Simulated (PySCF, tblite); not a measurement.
# BH3: changes of charge, part 2 of 4

tblite 0.8.0 and PySCF 2.14.0. Atoms count from 0. Earlier steps stand in the parts before.

## (17) Relaxing the molecule at PBE0-D3(BJ)/ma-def2-SVP

This step treats BH₃− (doublet), labelled `[BH3-]` (the label fixes atoms and charge, not where charge and spin sit).

The job: settings as JSON, then the geometry in Å.

```
{"job": {"xc": "PBE0", "basis": "ma-def2-SVP", "d3": "d3bj", "grid": 1, "kind": "geom"}, "charge": -1, "multiplicity": 2}
B      0.021291    -0.002236     0.257033
H     -0.166196     1.190612    -0.079490
H     -0.931912    -0.735486    -0.099005
H      1.117256    -0.434055    -0.170656
```

Output:

```text
step   0  E = -26.53247662  max force = 0.026201
step   1  E = -26.53838892  max force = 0.007460
step   2  E = -26.53890683  max force = 0.007496
step   3  E = -26.53862192  max force = 0.009997
step   4  E = -26.53880366  max force = 0.008876
step   5  E = -26.53878989  max force = 0.008443
step   6  E = -26.52360184  max force = 0.048219
step   7  E = -26.53657463  max force = 0.018610
step   8  E = -26.49954330  max force = 0.054076
step   9  E = -26.53130208  max force = 0.023933
step  10  E = -26.53777500  max force = 0.010985
step  11  E = -26.52954171  max force = 0.030198
step  12  E = -26.53762573  max force = 0.013184
step  13  E = -26.53908595  max force = 0.006362
step  14  E = -26.53938587  max force = 0.000863
step  15  E = -26.53939032  max force = 0.000374
optimisation converged
```

Run time: 5 s. Hardware: 1 thread of Arm Neoverse V1, shared host.

The steps of the relaxation: (the energy doesn't fall at every step)

```csv
step,energy from step 0 (eV),largest force component (eV/Å)
0,0.0000,1.3473
1,-0.1609,0.3836
2,-0.1750,0.3855
3,-0.1672,0.5141
4,-0.1722,0.4564
5,-0.1718,0.4342
6,0.2415,2.4795
7,-0.1115,0.9570
8,0.8962,2.7807
9,0.0320,1.2307
10,-0.1442,0.5649
11,0.0799,1.5528
12,-0.1401,0.6779
13,-0.1798,0.3271
14,-0.1880,0.0444
15,-0.1881,0.0192
```

Close pairs (by a distance rule), those that changed most:

```csv
bond,before (Å),after (Å),change (Å)
B0–H2,1.254,1.227,-0.028
B0–H1,1.254,1.227,-0.027
B0–H3,1.253,1.227,-0.026
```

The final coordinates are the input of the step that follows.

```csv
at the end point,value
point group (found at 0.08 Å tolerance),D3h
"rotational constants (GHz, main isotopes)","222.3, 222.0, 111.1"
⟨S²⟩,0.753
```

## (18) Harmonic vibrations (BH₃− (doublet), [BH3-]): PBE0-D3(BJ)/ma-def2-SVP

The job: settings as JSON, then the geometry in Å.

```
{"job": {"xc": "PBE0", "basis": "ma-def2-SVP", "d3": "d3bj", "grid": 2, "kind": "hessian"}, "charge": -1, "multiplicity": 2}
B      0.009431     0.005065    -0.030808
H     -0.166454     1.218026     0.018241
H     -0.951408    -0.756937    -0.002987
H      1.148849    -0.447329    -0.076654
```

Output:

```text
coarse grid: 2952 points
cycle   1  E = -26.4746500699  dE = -2.120e-01  |g| = 2.242e-01  |ddm| = 1.177e+00
cycle   2  E = -26.4666323578  dE =  8.018e-03  |g| = 2.641e-01  |ddm| = 8.999e-01
cycle   3  E = -26.5335226594  dE = -6.689e-02  |g| = 6.039e-03  |ddm| = 4.484e-01
cycle   4  E = -26.5336112266  dE = -8.857e-05  |g| = 2.879e-03  |ddm| = 2.543e-02
cycle   5  E = -26.5336256506  dE = -1.442e-05  |g| = 6.541e-04  |ddm| = 1.014e-02
cycle   6  E = -26.5336264926  dE = -8.420e-07  |g| = 1.479e-04  |ddm| = 3.153e-03
final grid: 27328 points
cycle   7  E = -26.5393845601  dE = -1.024e-05  |g| = 8.711e-04  |ddm| = 9.121e-03
cycle   8  E = -26.5393849978  dE = -4.377e-07  |g| = 9.479e-04  |ddm| = 4.103e-03
cycle   9  E = -26.5393857141  dE = -7.163e-07  |g| = 8.919e-05  |ddm| = 1.147e-03
cycle  10  E = -26.5393857543  dE = -4.015e-08  |g| = 6.365e-05  |ddm| = 7.824e-04
cycle  11  E = -26.5393857612  dE = -6.949e-09  |g| = 7.100e-06  |ddm| = 2.788e-04
cycle  12  E = -26.5393857614  dE = -1.255e-10  |g| = 2.223e-06  |ddm| = 3.249e-05
cycle  13  E = -26.5393857614  dE = -8.669e-12  |g| = 8.200e-07  |ddm| = 7.526e-06
converged SCF energy = -26.5393857614

mode    cm-1
  1     469.0
  2    1104.2
  3    1104.9
  4    2402.1
  5    2509.3
  6    2510.5
ZPE 60.411  H(298)-E 71.107  G(298)-E 12.093 kJ/mol  S 197.94 J/(mol K)
```

Wall time 4.6 s (1 thread of Arm Neoverse V1, shared host).

Zero-point energy 60.41 kJ/mol (xTB gave 52.03).

## (19) Single point (BH₃): B3LYP-D3(BJ)/ma-def2-TZVP

Geometry: PBE0-D3(BJ)/ma-def2-SVP, that of another charge or spin state.

The job: settings as JSON, then the geometry in Å.

```
{"job": {"kind": "sp", "xc": "B3LYP", "basis": "ma-def2-TZVP", "d3": "d3bj", "grid": 2}, "charge": 0, "multiplicity": 1}
B      0.009431     0.005065    -0.030808
H     -0.166454     1.218026     0.018241
H     -0.951408    -0.756937    -0.002987
H      1.148849    -0.447329    -0.076654
```

Output:

```text
coarse grid: 2952 points
cycle   1  E = -26.6208818700  dE = -2.641e-01  |g| = 9.055e-02  |ddm| = 1.108e+00
cycle   2  E = -26.6235136748  dE = -2.632e-03  |g| = 3.019e-02  |ddm| = 1.333e-01
cycle   3  E = -26.6238180983  dE = -3.044e-04  |g| = 1.258e-02  |ddm| = 3.935e-02
cycle   4  E = -26.6238726004  dE = -5.450e-05  |g| = 6.563e-04  |ddm| = 1.114e-02
cycle   5  E = -26.6238727273  dE = -1.269e-07  |g| = 3.914e-05  |ddm| = 8.150e-04
final grid: 27328 points
cycle   6  E = -26.6234585038  dE = -4.452e-06  |g| = 6.205e-04  |ddm| = 8.516e-03
cycle   7  E = -26.6234585579  dE = -5.417e-08  |g| = 3.385e-04  |ddm| = 6.779e-04
cycle   8  E = -26.6234585943  dE = -3.638e-08  |g| = 4.858e-05  |ddm| = 3.385e-04
cycle   9  E = -26.6234585952  dE = -8.701e-10  |g| = 3.139e-06  |ddm| = 4.550e-05
converged SCF energy = -26.6234585952
```

Wall time 0.29 s (1 thread of Arm Neoverse V1, shared host).

## (20) Single point (BH3− (doublet), [BH3-]): B3LYP-D3(BJ)/ma-def2-TZVP

Geometry: PBE0-D3(BJ)/ma-def2-SVP.

The job: settings as JSON, then the geometry in Å.

```
{"job": {"kind": "sp", "xc": "B3LYP", "basis": "ma-def2-TZVP", "d3": "d3bj", "grid": 2}, "charge": -1, "multiplicity": 2}
B      0.009431     0.005065    -0.030808
H     -0.166454     1.218026     0.018241
H     -0.951408    -0.756937    -0.002987
H      1.148849    -0.447329    -0.076654
```

Output:

```text
final grid: 27328 points
cycle   1  E = -26.5555077013  dE =  3.372e-02  |g| = 2.804e-01  |ddm| = 9.748e-01
cycle   2  E = -26.4994532684  dE =  5.605e-02  |g| = 4.157e-01  |ddm| = 9.792e-01
cycle   3  E = -26.6284138038  dE = -1.290e-01  |g| = 2.986e-02  |ddm| = 4.353e-01
cycle   4  E = -26.6294335651  dE = -1.020e-03  |g| = 4.312e-03  |ddm| = 7.005e-02
cycle   5  E = -26.6294510969  dE = -1.753e-05  |g| = 1.412e-03  |ddm| = 5.031e-03
cycle   6  E = -26.6294531022  dE = -2.005e-06  |g| = 3.673e-04  |ddm| = 2.386e-03
cycle   7  E = -26.6294532721  dE = -1.699e-07  |g| = 3.640e-05  |ddm| = 1.256e-03
cycle   8  E = -26.6294532744  dE = -2.289e-09  |g| = 8.512e-06  |ddm| = 2.055e-04
converged SCF energy = -26.6294532744
```

Wall time 0.62 s (1 thread of Arm Neoverse V1, shared host).

## (21) Changes of charge: B3LYP-D3(BJ)/ma-def2-TZVP

This step combines the energies above: geometries from PBE0-D3(BJ)/ma-def2-SVP, zero-point and thermal terms from PBE0-D3(BJ)/ma-def2-SVP.

The job: settings as JSON, then the geometry in Å.

```
{"job": {"kind": "rx", "dirs": [1, -1], "geom": {"xc": "PBE0", "basis": "ma-def2-SVP", "d3": "d3bj", "grid": 1}, "hess": 1, "level": {"xc": "B3LYP", "basis": "ma-def2-TZVP", "d3": "d3bj"}}, "charge": 0, "multiplicity": 1}
B      0.005016     0.002324    -0.011597
H     -0.153098     1.198288    -0.024017
H     -0.951710    -0.732624    -0.016119
H      1.119763    -0.458699     0.005323
```

Output (the driver's rows laid out field by field):

```text
ionisation and electron attachment, B3LYP-D3(BJ)/ma-def2-TZVP // PBE0-D3(BJ)/ma-def2-SVP

row 1
  change                  oxidation
  charge                  1
  multiplicity            2
  vertical_ev             13.0681
  vertical_s2             0.756
  formula                 BH3
  kept                    yes
  pieces                  1
  point_group             C2v
  adiabatic_electronic_ev 12.0372
  adiabatic_ev            11.9123
  free_energy_ev          11.8658
  s2                      0.753
  bonds_moved             0 1 1.206 1.287; 0 2 1.206 1.286; 0 3 1.206 1.19
  spin_on                 0 B 0.518; 1 H 0.253; 2 H 0.25
  charge_moved            0 B 0.341; 1 H 0.257; 2 H 0.256; 3 H 0.146
  vertical_back_ev        10.3676
  relaxation_parent_ev    1.6695
  relaxation_ion_ev       1.0309
  reorganisation_ev       2.7004

row 2
  change                  reduction
  charge                  -1
  multiplicity            2
  vertical_ev             0.142
  vertical_s2             0.751
  formula                 BH3
  smiles                  [BH3-]
  kept                    yes
  pieces                  1
  point_group             D3h
  adiabatic_electronic_ev 0.125
  adiabatic_ev            0.2064
  free_energy_ev          0.2283
  s2                      0.752
  bonds_moved             0 3 1.206 1.227; 0 2 1.206 1.227; 0 1 1.206 1.227
  spin_on                 0 B 1.051
  charge_moved            0 B -0.855
  vertical_back_ev        0.1631
  relaxation_parent_ev    0.0381
  relaxation_ion_ev       -0.0171
  reorganisation_ev       0.021
```

It took 23 s on 1 thread of Arm Neoverse V1, shared host.

Energy taken up on oxidation, or given off on reduction (eV; adiabatic with zero-point energy):

```csv
change,product,vertical,adiabatic,free energy,reorganisation,⟨S²⟩
oxidation (multiplicity 2),BH3,13.07,11.91,11.87,2.70,0.75
reduction (multiplicity 2),[BH3-],0.14,0.21,0.23,0.02,0.75
```

On oxidation to multiplicity 2 charge changes most on B0 (+0.34 e), H1 (+0.26 e), H2 (+0.26 e); the spin sits on B0 (0.52), H1 (0.25), H2 (0.25); the bond B0–H1 goes from 1.206 to 1.287 Å.

On reduction to multiplicity 2 charge changes most on B0 (-0.85 e); the spin sits on B0 (1.05); the bond B0–H3 goes from 1.206 to 1.227 Å.

## (22) Single point (BH₃): wavefunction

Geometry: PBE0-D3(BJ)/ma-def2-SVP.

The job: settings as JSON, then the geometry in Å.

```
{"job": {"kind": "sp", "xc": "CCSD(T)", "basis": "aug-cc-pVTZ", "grid": 2}, "charge": 0, "multiplicity": 1}
B      0.005016     0.002324    -0.011597
H     -0.153098     1.198288    -0.024017
H     -0.951710    -0.732624    -0.016119
H      1.119763    -0.458699     0.005323
```

With the program's defaults for keys left out, this is: wavefunction single point, frozen core, gas phase.

Output:

```text
final grid: 27328 points
cycle   1  E = -26.3829579535  dE = -2.888e-01  |g| = 1.871e-01  |ddm| = 3.095e+00
cycle   2  E = -26.3987521376  dE = -1.579e-02  |g| = 4.726e-02  |ddm| = 5.069e-01
cycle   3  E = -26.3997550365  dE = -1.003e-03  |g| = 9.752e-03  |ddm| = 1.315e-01
cycle   4  E = -26.3998096574  dE = -5.462e-05  |g| = 8.332e-04  |ddm| = 3.902e-02
cycle   5  E = -26.3998101238  dE = -4.664e-07  |g| = 1.276e-04  |ddm| = 3.830e-03
cycle   6  E = -26.3998101360  dE = -1.222e-08  |g| = 1.972e-05  |ddm| = 5.221e-04
cycle   7  E = -26.3998101363  dE = -3.202e-10  |g| = 1.569e-06  |ddm| = 8.276e-05
converged SCF energy = -26.3998101363
E(HF, exact integrals) = -26.3998074310
E(MP2) = -26.5145162585
E(CCSD) = -26.5361386837
E(CCSD(T)) = -26.5387849635
T1 diagnostic = 0.0066
```

Wall time 16 s (1 thread of Arm Neoverse V1, shared host); peak memory 1.1 GiB.

## (23) Single point (BH3+ (doublet)): wavefunction

Geometry: PBE0-D3(BJ)/ma-def2-SVP, that of another charge or spin state.

The job: settings as JSON, then the geometry in Å.

```
{"job": {"kind": "sp", "xc": "CCSD(T)", "basis": "aug-cc-pVTZ", "grid": 2}, "charge": 1, "multiplicity": 2}
B      0.005016     0.002324    -0.011597
H     -0.153098     1.198288    -0.024017
H     -0.951710    -0.732624    -0.016119
H      1.119763    -0.458699     0.005323
```

Level: wavefunction single point, frozen core, gas phase.

Output:

```text
final grid: 27328 points
cycle   1  E = -25.9423299663  dE = -3.806e-02  |g| = 5.356e-02  |ddm| = 6.739e-01
cycle   2  E = -25.9451387967  dE = -2.809e-03  |g| = 2.320e-02  |ddm| = 1.817e-01
cycle   3  E = -25.9459801951  dE = -8.414e-04  |g| = 7.401e-03  |ddm| = 1.185e-01
cycle   4  E = -25.9461043561  dE = -1.242e-04  |g| = 2.728e-03  |ddm| = 4.218e-02
cycle   5  E = -25.9461277683  dE = -2.341e-05  |g| = 1.255e-03  |ddm| = 1.715e-02
cycle   6  E = -25.9461347057  dE = -6.937e-06  |g| = 6.836e-04  |ddm| = 1.059e-02
cycle   7  E = -25.9461377486  dE = -3.043e-06  |g| = 5.345e-04  |ddm| = 6.884e-03
cycle   8  E = -25.9461397090  dE = -1.960e-06  |g| = 5.141e-04  |ddm| = 4.669e-03
cycle   9  E = -25.9461427509  dE = -3.042e-06  |g| = 5.145e-04  |ddm| = 6.988e-03
cycle  10  E = -25.9461404340  dE =  2.317e-06  |g| = 5.126e-04  |ddm| = 5.318e-03
cycle  11  E = -25.9461346314  dE =  5.803e-06  |g| = 5.095e-04  |ddm| = 1.341e-02
cycle  12  E = -25.9460662959  dE =  6.834e-05  |g| = 1.175e-03  |ddm| = 1.665e-01
cycle  13  E = -25.9460202227  dE =  4.607e-05  |g| = 3.120e-03  |ddm| = 1.104e-01
cycle  14  E = -25.9460454421  dE = -2.522e-05  |g| = 1.759e-03  |ddm| = 5.535e-02
cycle  15  E = -25.9460436255  dE =  1.817e-06  |g| = 1.696e-03  |ddm| = 6.856e-03
cycle  16  E = -25.9459971991  dE =  4.643e-05  |g| = 2.715e-03  |ddm| = 1.781e-01
cycle  17  E = -25.9459381911  dE =  5.901e-05  |g| = 6.731e-03  |ddm| = 1.700e-01
cycle  18  E = -25.9459945801  dE = -5.639e-05  |g| = 1.829e-03  |ddm| = 7.807e-02
cycle  19  E = -25.9459987462  dE = -4.166e-06  |g| = 7.582e-04  |ddm| = 1.076e-02
cycle  20  E = -25.9459978966  dE =  8.497e-07  |g| = 7.240e-04  |ddm| = 4.348e-02
cycle  21  E = -25.9459985826  dE = -6.860e-07  |g| = 1.592e-04  |ddm| = 3.142e-03
cycle  22  E = -25.9459986054  dE = -2.274e-08  |g| = 8.773e-05  |ddm| = 3.184e-03
cycle  23  E = -25.9459986154  dE = -1.010e-08  |g| = 3.291e-06  |ddm| = 9.080e-04
cycle  24  E = -25.9459986155  dE = -1.088e-11  |g| = 3.600e-07  |ddm| = 4.247e-05
converged SCF energy = -25.9459986155
E(HF, exact integrals) = -25.9459957651
E(MP2) = -26.0295999875
E(CCSD) = -26.0512385185
E(CCSD(T)) = -26.0532528056
T1 diagnostic = 0.0231
```

Wall time 73 s (1 thread of Arm Neoverse V1, shared host); peak memory 8 GiB.

## (24) Single point (BH₃): wavefunction

Geometry: PBE0-D3(BJ)/ma-def2-SVP, that of another charge or spin state.

The job: settings as JSON, then the geometry in Å.

```
{"job": {"kind": "sp", "xc": "CCSD(T)", "basis": "aug-cc-pVTZ", "grid": 2}, "charge": 0, "multiplicity": 1}
B      0.226007    -0.086139    -0.019963
H     -0.483860     0.987748    -0.041536
H     -1.031754    -0.353328    -0.021206
H      1.330012    -0.529464    -0.009407
```

Method: wavefunction single point, frozen core, gas phase.

Output:

```text
final grid: 27328 points
cycle   1  E = -26.3075032047  dE = -2.488e-01  |g| = 2.047e-01  |ddm| = 2.998e+00
cycle   2  E = -26.3284307823  dE = -2.093e-02  |g| = 5.536e-02  |ddm| = 5.835e-01
cycle   3  E = -26.3297936120  dE = -1.363e-03  |g| = 1.361e-02  |ddm| = 1.451e-01
cycle   4  E = -26.3299093126  dE = -1.157e-04  |g| = 1.165e-03  |ddm| = 5.728e-02
cycle   5  E = -26.3299103712  dE = -1.059e-06  |g| = 2.776e-04  |ddm| = 5.989e-03
cycle   6  E = -26.3299104434  dE = -7.220e-08  |g| = 5.986e-05  |ddm| = 1.388e-03
cycle   7  E = -26.3299104469  dE = -3.510e-09  |g| = 7.575e-06  |ddm| = 3.014e-04
converged SCF energy = -26.3299104469
E(HF, exact integrals) = -26.3299117801
E(MP2) = -26.4504560050
E(CCSD) = -26.4731998959
E(CCSD(T)) = -26.4765903461
T1 diagnostic = 0.0088
```

It took 16 s on 1 thread of Arm Neoverse V1, shared host; peak memory 1.1 GiB.

## (25) Single point (BH₃+ (doublet)): wavefunction

Geometry: PBE0-D3(BJ)/ma-def2-SVP.

The job: settings as JSON, then the geometry in Å.

```
{"job": {"kind": "sp", "xc": "CCSD(T)", "basis": "aug-cc-pVTZ", "grid": 2}, "charge": 1, "multiplicity": 2}
B      0.226007    -0.086139    -0.019963
H     -0.483860     0.987748    -0.041536
H     -1.031754    -0.353328    -0.021206
H      1.330012    -0.529464    -0.009407
```

With the program's defaults for keys left out, this is: wavefunction single point, frozen core, gas phase.

Output:

```text
final grid: 27328 points
cycle   1  E = -25.9859932705  dE = -3.337e-02  |g| = 4.225e-02  |ddm| = 5.547e-01
cycle   2  E = -25.9876011250  dE = -1.608e-03  |g| = 1.521e-02  |ddm| = 1.214e-01
cycle   3  E = -25.9878825670  dE = -2.814e-04  |g| = 4.050e-03  |ddm| = 6.181e-02
cycle   4  E = -25.9879095207  dE = -2.695e-05  |g| = 1.551e-03  |ddm| = 1.831e-02
cycle   5  E = -25.9879149531  dE = -5.432e-06  |g| = 4.388e-04  |ddm| = 8.589e-03
cycle   6  E = -25.9879153843  dE = -4.312e-07  |g| = 4.772e-05  |ddm| = 2.902e-03
cycle   7  E = -25.9879153881  dE = -3.809e-09  |g| = 1.611e-05  |ddm| = 2.344e-04
converged SCF energy = -25.9879153881
E(HF, exact integrals) = -25.9879174270
E(MP2) = -26.0728832904
E(CCSD) = -26.0926742253
E(CCSD(T)) = -26.0946518608
T1 diagnostic = 0.0153
```

Run time: 62 s. Hardware: 1 thread of Arm Neoverse V1, shared host; peak memory 8 GiB.

## (26) Single point (BH3− (doublet)): wavefunction

Geometry: PBE0-D3(BJ)/ma-def2-SVP, that of another charge or spin state.

The job: settings as JSON, then the geometry in Å.

```
{"job": {"kind": "sp", "xc": "CCSD(T)", "basis": "aug-cc-pVTZ", "grid": 2}, "charge": -1, "multiplicity": 2}
B      0.005016     0.002324    -0.011597
H     -0.153098     1.198288    -0.024017
H     -0.951710    -0.732624    -0.016119
H      1.119763    -0.458699     0.005323
```

Level: wavefunction single point, frozen core, gas phase.

Output:

```text
final grid: 27328 points
cycle   1  E = -26.3725146707  dE = -2.763e-03  |g| = 1.542e-02  |ddm| = 1.998e-01
cycle   2  E = -26.3731314219  dE = -6.168e-04  |g| = 9.789e-03  |ddm| = 7.929e-02
cycle   3  E = -26.3734084193  dE = -2.770e-04  |g| = 7.200e-03  |ddm| = 4.066e-02
cycle   4  E = -26.3740960505  dE = -6.876e-04  |g| = 3.367e-03  |ddm| = 1.564e-01
cycle   5  E = -26.3742517606  dE = -1.557e-04  |g| = 8.745e-04  |ddm| = 1.039e-01
cycle   6  E = -26.3742565938  dE = -4.833e-06  |g| = 2.477e-04  |ddm| = 1.609e-02
cycle   7  E = -26.3742567766  dE = -1.827e-07  |g| = 8.903e-05  |ddm| = 2.578e-03
cycle   8  E = -26.3742567924  dE = -1.580e-08  |g| = 3.010e-05  |ddm| = 7.971e-04
cycle   9  E = -26.3742567972  dE = -4.826e-09  |g| = 8.662e-06  |ddm| = 3.955e-04
converged SCF energy = -26.3742567972
E(HF, exact integrals) = -26.3742415063
E(MP2) = -26.5083029629
E(CCSD) = -26.5314911534
E(CCSD(T)) = -26.5361979529
T1 diagnostic = 0.0724
```

It took 80 s on 1 thread of Arm Neoverse V1, shared host; peak memory 8 GiB.

## (27) Single point (BH3): wavefunction

Geometry: PBE0-D3(BJ)/ma-def2-SVP, that of another charge or spin state.

The job: settings as JSON, then the geometry in Å.

```
{"job": {"kind": "sp", "xc": "CCSD(T)", "basis": "aug-cc-pVTZ", "grid": 2}, "charge": 0, "multiplicity": 1}
B      0.009431     0.005065    -0.030808
H     -0.166454     1.218026     0.018241
H     -0.951408    -0.756937    -0.002987
H      1.148849    -0.447329    -0.076654
```

Method: wavefunction single point, frozen core, gas phase.

Output:

```text
final grid: 27328 points
cycle   1  E = -26.3805760614  dE = -3.147e-01  |g| = 1.894e-01  |ddm| = 3.037e+00
cycle   2  E = -26.3970943299  dE = -1.652e-02  |g| = 4.834e-02  |ddm| = 5.125e-01
cycle   3  E = -26.3981592976  dE = -1.065e-03  |g| = 1.038e-02  |ddm| = 1.321e-01
cycle   4  E = -26.3982229719  dE = -6.367e-05  |g| = 8.811e-04  |ddm| = 4.146e-02
cycle   5  E = -26.3982235030  dE = -5.311e-07  |g| = 1.389e-04  |ddm| = 3.976e-03
cycle   6  E = -26.3982235178  dE = -1.472e-08  |g| = 2.102e-05  |ddm| = 5.449e-04
cycle   7  E = -26.3982235181  dE = -3.660e-10  |g| = 1.604e-06  |ddm| = 8.735e-05
converged SCF energy = -26.3982235181
E(HF, exact integrals) = -26.3982205710
E(MP2) = -26.5129577265
E(CCSD) = -26.5347837706
E(CCSD(T)) = -26.5374788970
T1 diagnostic = 0.0068
```

It took 15 s on 1 thread of Arm Neoverse V1, shared host; peak memory 1.1 GiB.

## (28) Single point (BH₃− (doublet), [BH3-]): wavefunction

Geometry: PBE0-D3(BJ)/ma-def2-SVP.

The job: settings as JSON, then the geometry in Å.

```
{"job": {"kind": "sp", "xc": "CCSD(T)", "basis": "aug-cc-pVTZ", "grid": 2}, "charge": -1, "multiplicity": 2}
B      0.009431     0.005065    -0.030808
H     -0.166454     1.218026     0.018241
H     -0.951408    -0.756937    -0.002987
H      1.148849    -0.447329    -0.076654
```

Method: wavefunction single point, frozen core, gas phase.

Output:

```text
final grid: 27328 points
cycle   1  E = -26.3714613209  dE = -2.928e-03  |g| = 1.599e-02  |ddm| = 2.008e-01
cycle   2  E = -26.3721336457  dE = -6.723e-04  |g| = 1.029e-02  |ddm| = 9.495e-02
cycle   3  E = -26.3724351012  dE = -3.015e-04  |g| = 7.607e-03  |ddm| = 4.863e-02
cycle   4  E = -26.3732210673  dE = -7.860e-04  |g| = 3.653e-03  |ddm| = 1.970e-01
cycle   5  E = -26.3734101893  dE = -1.891e-04  |g| = 1.058e-03  |ddm| = 1.349e-01
cycle   6  E = -26.3734192490  dE = -9.060e-06  |g| = 3.976e-04  |ddm| = 3.616e-02
cycle   7  E = -26.3734207259  dE = -1.477e-06  |g| = 2.491e-04  |ddm| = 1.786e-02
cycle   8  E = -26.3734220048  dE = -1.279e-06  |g| = 1.715e-04  |ddm| = 2.343e-02
cycle   9  E = -26.3734230482  dE = -1.043e-06  |g| = 1.052e-04  |ddm| = 2.881e-02
cycle  10  E = -26.3734235453  dE = -4.970e-07  |g| = 4.923e-05  |ddm| = 2.762e-02
cycle  11  E = -26.3734236211  dE = -7.584e-08  |g| = 1.727e-05  |ddm| = 1.241e-02
cycle  12  E = -26.3734236251  dE = -3.989e-09  |g| = 2.593e-06  |ddm| = 2.787e-03
converged SCF energy = -26.3734236251
E(HF, exact integrals) = -26.3734069807
E(MP2) = -26.5080574314
E(CCSD) = -26.5311194835
E(CCSD(T)) = -26.5359305579
T1 diagnostic = 0.0678
```

Run time: 85 s. Hardware: 1 thread of Arm Neoverse V1, shared host; peak memory 8 GiB.

(Continued in part 3 of 4.)
